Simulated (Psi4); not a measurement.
# C2H2NO (SMILES [H]/N=C/[C]=O) at 4 levels

We compute a comparison of 4 runs (UHF/3-21G, UB3LYP/6-31G*, UB3LYP/def2-TZVP, UTPSSh/def2-TZVP) of C2H2NO. 

The calculation is run with Psi4 1.11.

3 further runs of the same task are left out: 1 that didn't finish, 2 set aside as unsound or not needed.

### Step 1. The structure to begin with

C2H2NO has 6 atoms, charge 0, and is taken as a doublet. SMILES: `[H]/N=C/[C]=O`. Geometry: relaxed at GFN2-xTB.

Bond lengths: N1–C2 1.309 Å, C2–C3 1.341 Å, C3–O4 1.162 Å, N1–H5 1.015 Å, C2–H6 1.103 Å. Angles: N1–C2–C3 126.8°, C2–C3–O4 173.2°, N1–C2–H6 124.5°, C3–C2–H6 108.7°, C2–N1–H5 112.8°.

### Step 2. The energy at UHF/3-21G (run 1)

input.json

```json
{
  "schema_name": "qcschema_input",
  "schema_version": 1,
  "molecule": {
    "schema_name": "qcschema_molecule",
    "schema_version": 2,
    "symbols": ["N", "C", "C", "O", "H", "H"],
    "geometry": [-1.06523862, 1.02646144, -2.02336756, -0.19292214, 0.2587791, 0.16013539, 1.41757805, -1.65543788, 0.56368641, 2.79139005, -3.25919175, 1.16830428, -2.26559265, 2.51475304, -1.86404475, -0.68523359, 1.11461716, 1.99530512],
    "molecular_charge": 0,
    "molecular_multiplicity": 2,
    "fix_symmetry": "c1"
  },
  "driver": "energy",
  "model": {
    "method": "scf",
    "basis": "3-21G"
  },
  "keywords": {
    "reference": "uhf",
    "puream": true,
    "e_convergence": 1e-09,
    "d_convergence": 1e-08,
    "scf_type": "pk",
    "maxiter": 200,
    "scf_properties": ["WIBERG_LOWDIN_INDICES", "LOWDIN_CHARGES", "DIPOLE"]
  }
}
```

Launch:

```
$ psi4 --qcschema input.json -n 1 --memory 1600MB
```

stdout:

```text
[...]
  Running in c1 symmetry.
[...]
  Nuclear repulsion =   96.174411284646837
[...]
  Multiplicity = 2
[...]
  Nalpha       = 15
  Nbeta        = 14
[...]
    Number of basis functions: 40
[...]
   @UHF iter   1:  -204.83896184472027   -7.04739e-01   1.14809e-02 DIIS/ADIIS
[...]
   @UHF iter  21:  -204.97207501927556   -1.73372e-12   8.02844e-09 DIIS
[...]
   @S^2 Observed:                8.712486131E-01
[...]
    Orbital Energies [Eh]
    ---------------------
    Alpha Occupied:
       1A    -20.557351     2A    -15.505359     3A    -11.335065
       4A    -11.240897     5A     -1.508903     6A     -1.254091
       7A     -1.020244     8A     -0.749688     9A     -0.720136
      10A     -0.695430    11A     -0.676981    12A     -0.589980
      13A     -0.548795    14A     -0.455782    15A     -0.319521
    Alpha Virtual:
      16A      0.116756    17A      0.228717    18A      0.280241
      19A      0.305038    20A      0.403207    21A      0.584631
      22A      0.660656    23A      0.893025    24A      0.920943
      25A      0.971763    26A      1.045813    27A      1.111655
[...]
  @UHF Final Energy:  -204.97207501927556
   => Energetics <=
    Nuclear Repulsion Energy =             96.1744112846468369
    One-Electron Energy =                -468.6712182838300009
    Two-Electron Energy =                 167.5247319799075854
    Total Energy =                       -204.9720750192755645
  UHF NO Occupations:
  HONO-2 :   13  A 1.9986353
  HONO-1 :   14  A 1.9420992
[...]
 Multipole Moments:
 ------------------------------------------------------------------------------------
     Multipole            Electronic (a.u.)      Nuclear  (a.u.)        Total (a.u.)
 ------------------------------------------------------------------------------------
 L = 1.  Multiply by 2.5417464519 to convert [e a0] to [Debye]
 Dipole X            :          1.6113005           -2.1901451           -0.5788446
 Dipole Y            :         -1.8992899            2.6924041            0.7931142
 Dipole Z            :          0.5255470            0.0858836            0.6114306
 Magnitude           :                                                    1.1566929
[...]
```

The result, in JSON:

```text
{
 "driver": "energy",
 "model": {
  "method": "scf",
  "basis": "3-21G"
 },
 "success": true,
 "return_result": -204.97207501927556,
 "properties": {
  "calcinfo_nbasis": 40,
  "calcinfo_nmo": 40,
  "calcinfo_nalpha": 15,
  "calcinfo_nbeta": 14,
  "calcinfo_natom": 6,
  "nuclear_repulsion_energy": 96.17441128464684,
  "return_energy": -204.97207501927556,
  "scf_one_electron_energy": -468.67121828383,
  "scf_two_electron_energy": 167.52473197990759,
  "scf_dipole_moment": [-0.578844584391706, 0.7931141681367231, 0.6114306376749729],
  "scf_total_energy": -204.97207501927556,
  "scf_iterations": 21
 }
}
```

Run time: 1.4 s. Hardware: 1 thread of Intel Xeon 6975P-C (Granite Rapids), shared host; peak memory 0.18 GiB.

### Step 3. A single-point energy at UB3LYP/6-31G(d) (Cartesian functions) (run 2)

calc.inp

```
memory 1600 MB

molecule mol {
  0 2
  N
  C 1 1.308894
  C 2 1.340897 1 126.81283
  O 3 1.162378 1 160.58308 2 179.67711
  H 1 1.01531 2 112.83547 3 179.97031
  H 2 1.102757 1 124.51517 5 -0.0806
  symmetry c1
}

set {
  reference            uks
  puream               false
  e_convergence        1e-09
  d_convergence        1e-08
  scf_type             pk
  dft_radial_points    99
  dft_spherical_points 590
  maxiter              200
}

e_tot, wfn = energy('b3lyp/6-31G*', return_wfn=True)
oeprop(wfn, 'WIBERG_LOWDIN_INDICES', 'LOWDIN_CHARGES', 'QUADRUPOLE', title='B3LYP')
print_variables()
```

Launch:

```
$ psi4 -n 1 calc.inp calc.out
```

calc.out:

```text
[...]
  Running in c1 symmetry.
[...]
  Nuclear repulsion =   96.174408408913422
[...]
  Multiplicity = 2
[...]
  Nalpha       = 15
  Nbeta        = 14
[...]
    Number of basis functions: 64
[...]
   @UKS iter   1:  -207.04781632163596   -2.06760e-01   1.14152e-02 DIIS/ADIIS
[...]
   @UKS iter  16:  -207.29687843037988   -2.75691e-12   5.16026e-09 DIIS
[...]
   @S^2 Observed:                7.630324440E-01
[...]
    Orbital Energies [Eh]
    ---------------------
    Alpha Occupied:
       1A    -19.246148     2A    -14.329262     3A    -10.329305
       4A    -10.252436     5A     -1.144611     6A     -0.915914
       7A     -0.756058     8A     -0.549100     9A     -0.532419
      10A     -0.488816    11A     -0.486735    12A     -0.447334
      13A     -0.358649    14A     -0.280442    15A     -0.191819
    Alpha Virtual:
      16A     -0.060508    17A      0.065179    18A      0.102082
      19A      0.116935    20A      0.184348    21A      0.337329
      22A      0.368937    23A      0.487400    24A      0.508326
      25A      0.555286    26A      0.607318    27A      0.609157
[...]
  @UKS Final Energy:  -207.29687843037988
   => Energetics <=
    Nuclear Repulsion Energy =             96.1744084089134219
    One-Electron Energy =                -470.9899199228605084
    Two-Electron Energy =                 189.3698265501011235
    DFT Exchange-Correlation Energy =     -21.8511934665339425
    Empirical Dispersion Energy =           0.0000000000000000
    VV10 Nonlocal Energy =                  0.0000000000000000
    Total Energy =                       -207.2968784303798770
[...]
 Multipole Moments:
 ------------------------------------------------------------------------------------
     Multipole            Electronic (a.u.)      Nuclear  (a.u.)        Total (a.u.)
 ------------------------------------------------------------------------------------
 L = 1.  Multiply by 2.5417464519 to convert [e a0] to [Debye]
 Dipole X            :         -0.0008841            0.0014481            0.0005639
 Dipole Y            :         -2.3036861            3.1153547            0.8116686
 Dipole Z            :          1.9210640           -1.5322259            0.3888382
 Magnitude           :                                                    0.9000008
 L = 2.  Multiply by 1.3450342976 to convert [e a0^2] to [Debye ang]
 Quadrupole XX       :        -17.0477620            0.0001027          -17.0476593
 Quadrupole XY       :         -0.0789430            0.0783415           -0.0006016
[...]
```

Wall time 13 s (1 thread of Intel Xeon 6975P-C (Granite Rapids), shared host); peak memory 0.79 GiB.

Run 3 isn't shown in full; the table further down has it.

### Step 4. A single-point energy at UTPSSh/def2-TZVP (run 4)

input.in

```
memory 1600 mb

molecule {
  0 2
  N     -0.563700     0.543180    -1.070720
  C     -0.102090     0.136940     0.084740
  C      0.750150    -0.876020     0.298290
  O      1.477140    -1.724690     0.618240
  H     -1.198900     1.330750    -0.986410
  H     -0.362610     0.589830     1.055870
  units angstrom
  symmetry c1
  no_reorient
  no_com
}

set globals {
  reference uks
  puream true
  e_convergence 1e-09
  d_convergence 1e-08
  scf_type pk
  dft_radial_points 99
  dft_spherical_points 590
  maxiter 200
}

result, w = energy('tpssh/def2-TZVP', return_wfn=True)
oeprop(w, 'WIBERG_LOWDIN_INDICES', 'DIPOLE', 'LOWDIN_CHARGES', title='TPSSH')
```

Launch:

```
$ psi4 -n 1 input.in input.out
```

input.out:

```text
[...]
  Running in c1 symmetry.
[...]
  Nuclear repulsion =   96.174411317368467
[...]
  Multiplicity = 2
[...]
  Nalpha       = 15
  Nbeta        = 14
[...]
    Number of basis functions: 136
[...]
   @UKS iter   1:  -207.08017800342472   -2.24265e-01   6.13495e-03 ADIIS/DIIS
[...]
   @UKS iter  16:  -207.39341403690116   -1.00329e-11   7.02480e-09 DIIS
[...]
   @S^2 Observed:                7.621145135E-01
[...]
    Orbital Energies [Eh]
    ---------------------
    Alpha Occupied:
       1A    -19.147486     2A    -14.249174     3A    -10.248401
       4A    -10.178016     5A     -1.120087     6A     -0.898105
       7A     -0.738966     8A     -0.534448     9A     -0.517414
      10A     -0.472874    11A     -0.472626    12A     -0.434767
      13A     -0.350390    14A     -0.272099    15A     -0.188603
    Alpha Virtual:
      16A     -0.082183    17A      0.039798    18A      0.040151
      19A      0.058685    20A      0.096419    21A      0.186337
      22A      0.191507    23A      0.205408    24A      0.242185
      25A      0.254862    26A      0.265566    27A      0.298182
[...]
  @UKS Final Energy:  -207.39341403690116
   => Energetics <=
    Nuclear Repulsion Energy =             96.1744113173684667
    One-Electron Energy =                -471.0751031006961966
    Two-Electron Energy =                 191.9807659638107680
    DFT Exchange-Correlation Energy =     -24.4734882173842045
    Empirical Dispersion Energy =           0.0000000000000000
    VV10 Nonlocal Energy =                  0.0000000000000000
    Total Energy =                       -207.3934140369011629
[...]
 Multipole Moments:
 ------------------------------------------------------------------------------------
     Multipole            Electronic (a.u.)      Nuclear  (a.u.)        Total (a.u.)
 ------------------------------------------------------------------------------------
 L = 1.  Multiply by 2.5417464519 to convert [e a0] to [Debye]
 Dipole X            :        -19.5473150           19.2715593           -0.2757557
 Dipole Y            :         24.0762044          -23.6388865            0.4373180
 Dipole Z            :          1.0691996           -0.3429475            0.7262521
 Magnitude           :                                                    0.8914765
[...]
```

Run time: 73 s. Hardware: 1 thread of Intel Xeon 6975P-C (Granite Rapids), shared host; peak memory 1 GiB.

### Step 5. Overview of the runs

| run | level | Cartesian functions | integration grid | energy (Eh) | dipole moment (D) | HOMO energy (eV) | LUMO energy (eV) | wall time |
| --- | --- | --- | --- | --- | --- | --- | --- | --- |
| 1 | UHF/3-21G | no | – | -204.972075 | 2.94 | -8.69 | 3.18 | 1.4 s |
| 2 | UB3LYP/6-31G* (Cartesian functions) | yes | 99 radial × 590 angular | -207.296878 | 2.29 | -5.22 | -2.08 | 13 s |
| 3 | UB3LYP/def2-TZVP | no | 99 radial × 590 angular | -207.391347 | 2.31 | -5.61 | -2.53 | 32 s |
| 4 | UTPSSh/def2-TZVP | no | 99 radial × 590 angular | -207.393414 | 2.27 | -5.13 | -2.69 | 73 s |

### Step 6. Results

| quantity | value |
| --- | --- |
| run 4: total energy | -207.39341 Eh |
| run 4: dipole moment | 2.27 D |
| run 4: HOMO energy (highest over α and β) | -5.13 eV |
| run 4: LUMO energy (lowest over α and β) | -2.69 eV |
| run 4: ⟨S²⟩ | 0.762 |

What this shows: The dipole moment (its size) runs from 2.27 D (UTPSSh/def2-TZVP) to 2.94 D (UHF/3-21G). The two ends differ in method and basis. Totals of different functionals can't be ranked against each other. Spin contamination of the reference: run 1 ⟨S²⟩ = 0.87. All runs together took 2 min, the longest 73 s.
